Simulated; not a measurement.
Bulk modulus B0 (GPa) of a set of cubic elemental solids other than molecular ones (26 solids), computed with PBE (plane waves, PAW) and with r²SCAN0 (PAW). The set holds measured phases with no doubt noted on the run or the magnetic state but for the caveats below. 1 more of the class have both values but aren't in it, for one of these reasons: built or high-temperature cells, doubts on the run or the magnetic state, unlike cells, values of zero, layered or molecular crystals. Solids without a value at one level (not run, failed, or a magnetic order lost), or held back for tests, aren't counted.

All rows, in order of the shift (worked out from unrounded values):

```json
[
 {"solid": "bcc Fe", "PBE": "197", "r²SCAN0": "157", "shift (%)": "-20"},
 {"solid": "bcc Li", "PBE": "13.9", "r²SCAN0": "12.7", "shift (%)": "-8.9"},
 {"solid": "bcc Rb", "PBE": "2.78", "r²SCAN0": "2.63", "shift (%)": "-5.4"},
 {"solid": "bcc K", "PBE": "3.58", "r²SCAN0": "3.41", "shift (%)": "-4.9"},
 {"solid": "bcc Na", "PBE": "7.77", "r²SCAN0": "7.47", "shift (%)": "-3.9"},
 {"solid": "bcc Cs", "PBE": "1.96", "r²SCAN0": "1.89", "shift (%)": "-3.6"},
 {"solid": "fcc Ag", "PBE": "91.5", "r²SCAN0": "90.7", "shift (%)": "-0.8"},
 {"solid": "fcc Ni", "PBE": "197", "r²SCAN0": "198", "shift (%)": "+0.1"},
 {"solid": "bcc Ta", "PBE": "194", "r²SCAN0": "195", "shift (%)": "+0.2"},
 {"solid": "fcc Cu", "PBE": "141", "r²SCAN0": "142", "shift (%)": "+0.9"},
 {"solid": "fcc Ca", "PBE": "17.4", "r²SCAN0": "18.0", "shift (%)": "+4.0"},
 {"solid": "fcc Pd", "PBE": "168", "r²SCAN0": "182", "shift (%)": "+8.7"},
 {"solid": "fcc Sr", "PBE": "11.6", "r²SCAN0": "12.6", "shift (%)": "+8.9"},
 {"solid": "fcc Au", "PBE": "139", "r²SCAN0": "153", "shift (%)": "+9.8"},
 {"solid": "diamond", "PBE": "433", "r²SCAN0": "479", "shift (%)": "+10.6"},
 {"solid": "fcc Pt", "PBE": "248", "r²SCAN0": "282", "shift (%)": "+13.5"},
 {"solid": "bcc W", "PBE": "303", "r²SCAN0": "345", "shift (%)": "+14.0"},
 {"solid": "bcc V", "PBE": "182", "r²SCAN0": "211", "shift (%)": "+15.6"},
 {"solid": "bcc Mo", "PBE": "259", "r²SCAN0": "300", "shift (%)": "+15.9"},
 {"solid": "diamond-structure Si", "PBE": "88.7", "r²SCAN0": "103", "shift (%)": "+16.4"},
 {"solid": "fcc Pb", "PBE": "39.2", "r²SCAN0": "45.7", "shift (%)": "+16.6"},
 {"solid": "fcc Ir", "PBE": "347", "r²SCAN0": "417", "shift (%)": "+20"},
 {"solid": "fcc Rh", "PBE": "257", "r²SCAN0": "309", "shift (%)": "+20"},
 {"solid": "fcc Al", "PBE": "76.9", "r²SCAN0": "95.0", "shift (%)": "+24"},
 {"solid": "diamond-structure Ge", "PBE": "59.0", "r²SCAN0": "80.3", "shift (%)": "+36"},
 {"solid": "grey tin (α-Sn)", "PBE": "35.1", "r²SCAN0": "48.4", "shift (%)": "+38"}
]
```

The shift from PBE to r²SCAN0 has a median of +9.4 %, and eight in ten lie between -5.1 % and +22 %; r²SCAN0 is the larger in 19 and the smaller in 7 of 26. Each level is at its own cell, so the shift holds the change of volume too.

The program's runs of these crystals have no spin polarisation, but for bcc Fe, fcc Ni. Meta-GGAs and exact exchange favour moments, which can bear on fcc Pd, bcc Fe, bcc V, fcc Pt, fcc Rh, fcc Ni.

Density-functional runs with spin start from parallel moments for bcc Fe, parallel moments for fcc Ni.

Spin–orbit coupling is left out, also for the solids with elements from indium on (bcc Ta, fcc Pt, grey tin (α-Sn), bcc W, fcc Ir, bcc Cs, fcc Pb, fcc Au); its size isn't shown.

Exact exchange on metals is sensitive to the k mesh. For bcc Ta the r²SCAN0 energies scatter by 0.4 meV/atom about the fitted curve, which gets an unphysical pressure derivative of B0 (-1.7, against 3.6 from a fit of the pressures). Both fits give a B0 of 195 GPa, but the sign and size of so small a shift aren't resolved. For bcc Fe the r²SCAN0 fit has an unusually large pressure derivative of B0 (13.7, or 11.2 from a fit of the pressures, against 5.4 in PBE), so its B0 depends strongly on the volume and on the fit (157 GPa from the energies, 153 GPa from the pressures), and the size of its shift is rough.

Each level is taken at its own relaxed cell. Caveats: the gap of the solid is closed in this run (PBE: diamond-structure Ge). The program's density-functional and Hartree–Fock values are scalar-relativistic unless marked +SOC, with PAW data made under PBE.
